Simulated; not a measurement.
Born–Oppenheimer molecular dynamics of C2H4N (7 atoms, charge 0, multiplicity 2). It starts from a rough guess of a transition structure, not a stationary point.

Level of theory: UKS PBE0-D4/def2-SVP.

```
ensemble                      : NVE (velocity Verlet)
time step                     : 0.5 fs
steps asked                   : 150
starting velocities drawn for : 100 K
seed                          : 797229
```

First frame:

```xyz
7
Properties=species:S:1:pos:R:3
H -0.281 -0.120 -0.176
C 0.893 0.288 0.451
C -1.484 -0.500 -0.768
N -2.490 -0.777 -1.227
H 1.157 -0.530 1.097
H 0.615 1.187 0.977
H 1.589 0.452 -0.354
```

What does the run give?

All steps were run.

```
steps done                                               : 150
time covered                                             : 75 fs
mean temperature over the second half                    : 755 K
spread of the potential energy over the second half      : 23.2 meV per atom
mean potential energy of the second half above the start : -60.8 meV per atom
```

The conserved energy stayed within 1.4 meV per atom of its start (net change 0.13 meV per atom), so the integration is sound. The system heated up, since it started high on the potential surface and ran downhill. A run of 0.075 ps of so small a system gives no equilibrium averages.

What happens to the structure?

The step under study would form H1–C3 and break H1–C2. These pairs go: H1–C3 1.39 → 1.25 Å, H1–C2 1.39 → 2.80 Å. In the last frame they stand as after the step (other bonds may differ from the relaxed reactants and products). It ends as CH3 + HCN (or HNC). Pairs count as bonded within 1.25 times the sum of covalent radii (0.12 Å more for H–H). Another seed would give other details.

How do temperature and energy run in time?


```json
{"time (fs)": "0.0", "T (K)": "100", "potential energy less start (eV)": "0.000", "conserved less start (meV/atom)": "0.00"}
{"time (fs)": "2.5", "T (K)": "342", "potential energy less start (eV)": "-0.157", "conserved less start (meV/atom)": "-0.05"}
{"time (fs)": "5.0", "T (K)": "792", "potential energy less start (eV)": "-0.451", "conserved less start (meV/atom)": "-0.52"}
{"time (fs)": "7.5", "T (K)": "328", "potential energy less start (eV)": "-0.144", "conserved less start (meV/atom)": "0.55"}
{"time (fs)": "10.0", "T (K)": "943", "potential energy less start (eV)": "-0.552", "conserved less start (meV/atom)": "-1.02"}
{"time (fs)": "12.5", "T (K)": "290", "potential energy less start (eV)": "-0.121", "conserved less start (meV/atom)": "0.25"}
{"time (fs)": "15.0", "T (K)": "863", "potential energy less start (eV)": "-0.497", "conserved less start (meV/atom)": "-0.60"}
{"time (fs)": "17.5", "T (K)": "378", "potential energy less start (eV)": "-0.179", "conserved less start (meV/atom)": "0.12"}
{"time (fs)": "20.0", "T (K)": "813", "potential energy less start (eV)": "-0.467", "conserved less start (meV/atom)": "-0.89"}
{"time (fs)": "22.5", "T (K)": "533", "potential energy less start (eV)": "-0.281", "conserved less start (meV/atom)": "-0.11"}
{"time (fs)": "25.0", "T (K)": "611", "potential energy less start (eV)": "-0.331", "conserved less start (meV/atom)": "-0.09"}
{"time (fs)": "27.5", "T (K)": "649", "potential energy less start (eV)": "-0.358", "conserved less start (meV/atom)": "-0.48"}
{"time (fs)": "30.0", "T (K)": "1051", "potential energy less start (eV)": "-0.624", "conserved less start (meV/atom)": "-1.29"}
{"time (fs)": "32.5", "T (K)": "583", "potential energy less start (eV)": "-0.312", "conserved less start (meV/atom)": "0.08"}
{"time (fs)": "35.0", "T (K)": "595", "potential energy less start (eV)": "-0.319", "conserved less start (meV/atom)": "0.03"}
{"time (fs)": "37.5", "T (K)": "1172", "potential energy less start (eV)": "-0.701", "conserved less start (meV/atom)": "-1.15"}
{"time (fs)": "40.0", "T (K)": "686", "potential energy less start (eV)": "-0.378", "conserved less start (meV/atom)": "0.08"}
{"time (fs)": "42.5", "T (K)": "820", "potential energy less start (eV)": "-0.467", "conserved less start (meV/atom)": "-0.25"}
{"time (fs)": "45.0", "T (K)": "563", "potential energy less start (eV)": "-0.300", "conserved less start (meV/atom)": "-0.06"}
{"time (fs)": "47.5", "T (K)": "911", "potential energy less start (eV)": "-0.530", "conserved less start (meV/atom)": "-0.84"}
{"time (fs)": "50.0", "T (K)": "384", "potential energy less start (eV)": "-0.180", "conserved less start (meV/atom)": "0.47"}
{"time (fs)": "52.5", "T (K)": "1064", "potential energy less start (eV)": "-0.629", "conserved less start (meV/atom)": "-0.77"}
{"time (fs)": "55.0", "T (K)": "500", "potential energy less start (eV)": "-0.256", "conserved less start (meV/atom)": "0.26"}
{"time (fs)": "57.5", "T (K)": "1165", "potential energy less start (eV)": "-0.697", "conserved less start (meV/atom)": "-1.22"}
{"time (fs)": "60.0", "T (K)": "647", "potential energy less start (eV)": "-0.351", "conserved less start (meV/atom)": "0.37"}
{"time (fs)": "62.5", "T (K)": "982", "potential energy less start (eV)": "-0.573", "conserved less start (meV/atom)": "-0.52"}
{"time (fs)": "65.0", "T (K)": "380", "potential energy less start (eV)": "-0.180", "conserved less start (meV/atom)": "0.21"}
{"time (fs)": "67.5", "T (K)": "1066", "potential energy less start (eV)": "-0.630", "conserved less start (meV/atom)": "-0.88"}
{"time (fs)": "70.0", "T (K)": "317", "potential energy less start (eV)": "-0.134", "conserved less start (meV/atom)": "0.96"}
{"time (fs)": "72.5", "T (K)": "923", "potential energy less start (eV)": "-0.538", "conserved less start (meV/atom)": "-0.86"}
{"time (fs)": "75.0", "T (K)": "427", "potential energy less start (eV)": "-0.210", "conserved less start (meV/atom)": "0.13"}
```

The run took 4 min on 1 CPU thread of a shared host.
